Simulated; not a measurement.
The input, for the program:

```yaml
crystal:
  periodic: [false, false, false]
  atoms:
    - {symbol: Ge, position_ang: [0.000000, 0.000000, 0.000000]}
    - {symbol: Al, position_ang: [0.000000, 0.000000, 2.466944]}
basis:
  gaussian: {orbitals: 6-31G}
magnetization: {spin_polarized: false, initial_magnetization: 5}
hamiltonian: {xc: {name: PBE}}
correlation: {method: bccd_t, electrons: all, diis_vectors: 2}
output: {forces: true}
```

```sh
$ dft run in.yaml --threads 1 --pin off --events-out ev --progress --plain --max-ram 2393MiB
```

Task: Roughly how long does this take on 1 thread of Arm Neoverse V1, shared host, and how much host memory?

Result: 38 s wall and 0.37 GiB.

```
388 factors; integrals over basis functions are off by at most 3.6e-4 eV
mean field evaluation 1: about -63086.4859 eV, gradient 7.2e0 eV
mean field evaluation 2: about -63086.4789 eV, gradient 7.2e0 eV
mean field evaluation 4: about -63086.6268 eV, gradient 5.2e0 eV
mean field evaluation 8: about -63086.7634 eV, gradient 5.1e-1 eV
mean field evaluation 16: about -63086.7643 eV, gradient 9.1e-7 eV
mean field evaluation 32: about -63086.7638 eV, gradient 1.3e-1 eV
mean field -63086.76434781 eV, -2318.3958280373 hartree, gradient 5.2e-6 eV, S^2 8.750000; 2 other end points of the search recorded, 0 dependent functions left out
reference -63042.84440919 eV, -2316.7818000629 hartree; 25, 20 occupied and 17, 22 virtual orbitals, 388 factors
second order -6.73529861 eV of doubles, -0.33269108 eV of singles
cycle   1  -6.40023803 eV  change    6.6e-1 eV  update   6.6e-2
cycle   2  -6.65719592 eV  change   -2.6e-1 eV  update   2.5e-2
cycle   3  -6.67364970 eV  change   -1.6e-2 eV  update   1.4e-2
cycle   4  -6.66692391 eV  change    6.7e-3 eV  update   6.8e-3
cycle   5  -6.66876810 eV  change   -1.8e-3 eV  update   4.3e-3
cycle   6  -6.66589639 eV  change    2.9e-3 eV  update   1.9e-3
cycle   7  -6.66529394 eV  change    6.0e-4 eV  update   8.2e-4
cycle   8  -6.66567177 eV  change   -3.8e-4 eV  update   4.2e-4
cycle   9  -6.66536973 eV  change    3.0e-4 eV  update   2.2e-4
cycle  10  -6.66551468 eV  change   -1.4e-4 eV  update   1.4e-4
cycle  11  -6.66538658 eV  change    1.3e-4 eV  update   8.2e-5
cycle  12  -6.66548361 eV  change   -9.7e-5 eV  update   5.1e-5
cycle  13  -6.66544037 eV  change    4.3e-5 eV  update   3.5e-5
cycle  14  -6.66545824 eV  change   -1.8e-5 eV  update   2.4e-5
cycle  15  -6.66544266 eV  change    1.6e-5 eV  update   1.6e-5
cycle  16  -6.66545980 eV  change   -1.7e-5 eV  update   8.8e-6
cycle  17  -6.66545133 eV  change    8.5e-6 eV  update   4.8e-6
cycle  18  -6.66545538 eV  change   -4.1e-6 eV  update   2.9e-6
cycle  19  -6.66545420 eV  change    1.2e-6 eV  update   2.0e-6
cycle  20  -6.66545621 eV  change   -2.0e-6 eV  update   1.4e-6
perturbative correction -0.11792231 eV, -0.0043335651 hartree
the calculation of the forces begins
Total energy: -63049.62778771 eV, -2317.0310846255 hartree
Atom 0 at     0.000000     0.000000     0.000000 Å, force     0.000000    -0.000000    -0.562408 eV/Å
Atom 1 at     0.000000     0.000000     2.466944 Å, force     0.000000     0.000000     0.562408 eV/Å
Dipole moment:     0.000000     0.000000     0.021114 e Å
```

Forces (eV/Å):
```
Ge   0.000  0.000 -0.562
Al   0.000  0.000  0.562
```
